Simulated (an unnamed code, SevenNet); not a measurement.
# Chalcopyrite CdSnP₂: volume per atom by level of theory

No measured value is used here.

| level (code) | value (Å³/atom) |
|---|---|
| SevenNet-l3i5 | 26.25 |
| LDA (unnamed code) | 24.37 |
| PBE (unnamed code) | 26.19 |
| revPBE (unnamed code) | 26.79 |
| PBEsol-D3(BJ) (unnamed code) | 24.32 |
| r²SCAN-D4 (unnamed code) | 25.24 |
| r²SCAN+rVV10 (unnamed code) | 25.22 |

SevenNet-l3i5, LDA, PBE, revPBE, PBEsol-D3(BJ), r²SCAN-D4, r²SCAN+rVV10: the relaxation could not lower the start's symmetry, so the cell can be a saddle point above a distorted one. Cutoffs differ between the levels. The unnamed code's density-functional and Hartree–Fock values are scalar-relativistic unless marked +SOC, with PAW data made under PBE.

Machine-learned potentials (SevenNet-l3i5) are trained on DFT data: a solid inside that data is no test of them.

The unnamed code is an electronic-structure program.
